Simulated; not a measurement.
Consider the formal exchange of groups at a C–N bond: `CCNN` + `COC=O` → `CCC(=O)OC` + `NN`.

Gas-phase electronic energies from the program, PBE0-D4/def2-TZVP geometries. CBS: MP2 limit from def2 TZ/QZ plus the TZ coupled-cluster correction, frozen cores. This one scheme is used for every species. DFT in def2-TZVPP. B3LYP here is the variant with VWN-RPA as its local correlation; programs differ in this. One conformer a species, not always the lowest.

| level | ΔE (kcal/mol) |
| --- | --- |
| BLYP-D4 | -9.3 |
| B3LYP-D4 | -10.3 |
| BHLYP-D4 | -11.2 |
| ωB97X-V | -10.9 |
| PBE0 | -10.9 |
| LC-ωPBE | -11.6 |
| HF/def2-QZVPP | -11.4 |
| MP2/def2-QZVPP | -11.0 |

Task: What does CCSD(T)/CBS give? (Best estimate.)

Result: Computed: -11.1 kcal/mol. The listed levels differ from it by 1.8, 0.8, -0.1, 0.2, 0.2, -0.5, -0.3, 0.1 kcal/mol.

Task: What do rigid-rotor, harmonic-oscillator terms from PBE0-D4/def2-TZVP frequencies (298.15 K, 1 bar) make of the CCSD(T)/CBS value? (An estimate is asked.)

Result: The calculation gave: ΔZPE = -0.2 kcal/mol, ΔH = -10.8 kcal/mol, ΔS = 1 J/(mol·K), ΔG = -10.9 kcal/mol. Modes under 50 cm⁻¹ make the entropy rough.

Largest T1 diagnostic among the species: 0.015.

At CCSD(T), def2-SVP lies +2.0 kcal/mol from the extrapolated value and def2-TZVPP +0.4 kcal/mol. Leaving LDA and LC-ωPBE aside and taking each functional with its dispersion term where it has one, the values, not all of them listed here, spread over 2.3 kcal/mol, from r2SCAN0-D4 to BLYP-D4. From BLYP to BHLYP (50 % exact exchange), in def2-TZVPP and without D4, ΔE moves by −1.8 kcal/mol.

CCSD(T)/CBS has its own doubt, a few kJ/mol and more with outer-core shells, so smaller differences from it don't rank the levels.

Wall-clock times of runs on species here (6 to 14 atoms): LC-wPBE/def2-TZVPP single point (3 runs), 0.8 to 6 s each on 2 to 4 threads; B3LYP-D4/def2-TZVPP single point (4 runs), 1 to 8.5 s each on 2 to 4 threads; PBE0-D4/def2-TZVP relaxation (4 runs), 4.5 to 57 s each on 2 to 4 threads, plus one NVIDIA H100 GPU for one of the runs; CCSD(T)/def2-QZVPP single point, 3.7 min on 2 threads. The processor was AMD EPYC 9R45 (where recorded). Some hosts and some GPUs were shared with other jobs. The program was a development build.
